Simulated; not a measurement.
Input file:

```yaml
crystal:
  periodic: [false, false, false]
  atoms:
    - {symbol: B, position_ang: [0.000000, -0.091982, 0.314337]}
    - {symbol: Al, position_ang: [0.000000, -0.033351, -1.805038]}
    - {symbol: H, position_ang: [0.000000, 0.125333, 1.490702]}
basis:
  gaussian: {orbitals: cc-pVDZ}
magnetization: {spin_polarized: false, initial_magnetization: 3}
correlation: {method: ccsdt_q, electrons: outside_noble_gas}
accuracy: high
```

```sh
$ dft run in.yaml --threads 1 --pin off --events-out ev --progress --plain --max-ram 2393MiB
```

(1) Roughly how long does this take on 1 thread of Intel Xeon, shared host, and how much host memory?

```
716 factors; integrals over basis functions are off by at most 3.8e-9 eV
mean field evaluation 1: about -7265.7751 eV, gradient 8.6e0 eV
mean field evaluation 2: about -7265.7959 eV, gradient 8.6e0 eV
mean field evaluation 4: about -7266.6902 eV, gradient 2.8e0 eV
mean field evaluation 8: about -7266.7862 eV, gradient 4.4e-1 eV
mean field evaluation 16: about -7266.8269 eV, gradient 4.2e-2 eV
mean field evaluation 32: about -7266.8152 eV, gradient 3.1e-1 eV
mean field evaluation 64: about -7266.8270 eV, gradient 3.9e-7 eV
mean field evaluation 96: about -7266.1078 eV, gradient 3.6e0 eV
mean field evaluation 128: about -7265.3433 eV, gradient 1.9e-1 eV
mean field evaluation 160: about -7264.0382 eV, gradient 4.1e0 eV
...
mean field -7266.82700533 eV, -267.0509668135 hartree, gradient 2.5e-8 eV, S^2 3.750000; 11 other end points of the search recorded, 0 dependent functions left out
...
determinant -7266.82700533 eV, -267.0509668135 hartree, with singles and doubles -7270.47054177 eV, -267.1848643080 hartree
determinant -7265.34378391 eV, -266.9964594319 hartree, with singles and doubles -7268.36774661 eV, -267.1075880112 hartree
determinant -7265.26802762 eV, -266.9936754396 hartree, with singles and doubles -7268.31048411 eV, -267.1054836531 hartree
determinant -7263.97092923 eV, -266.9460079529 hartree, with singles and doubles -7267.92181090 eV, -267.0912001764 hartree
determinant -7263.87208493 eV, -266.9423754918 hartree, with singles and doubles -7267.88012307 eV, -267.0896681767 hartree
6 core orbitals not correlated: weight in the atoms' cores, before any rotation towards them, 1.000 or more for the frozen orbitals, at most 0.000 for the correlated occupied ones
reference -7266.82700533 eV, -267.0509668135 hartree; 5, 2 occupied and 26, 29 virtual orbitals, 716 factors
second order -2.90523214 eV of doubles, -0.04290475 eV of singles
...
cycle  21  -3.87525348 eV  change    2.7e-8 eV  update   6.6e-8
cycle  22  -3.87525348 eV  change   4.5e-10 eV  update   4.0e-8
cycle  23  -3.87525345 eV  change    2.9e-8 eV  update   3.6e-8
cycle  24  -3.87525345 eV  change    3.2e-9 eV  update   1.6e-8
cycle  25  -3.87525343 eV  change    1.3e-8 eV  update   8.4e-9
cycle  26  -3.87525343 eV  change    1.3e-9 eV  update   4.0e-9
cycle  27  -3.87525343 eV  change    2.4e-9 eV  update   2.2e-9
cycle  28  -3.87525343 eV  change    1.6e-9 eV  update  9.9e-10
cycle  29  -3.87525343 eV  change   5.9e-10 eV  update  4.5e-10
cycle  30  -3.87525343 eV  change   2.7e-10 eV  update  2.0e-10
perturbative correction -0.01607761 eV, -0.0005908413 hartree
Total energy: -7270.71833637 eV, -267.1939705915 hartree
```

The T1 diagnostic is 0.049.

## Answers

(1) 9.5 s wall and 0.2 GiB.
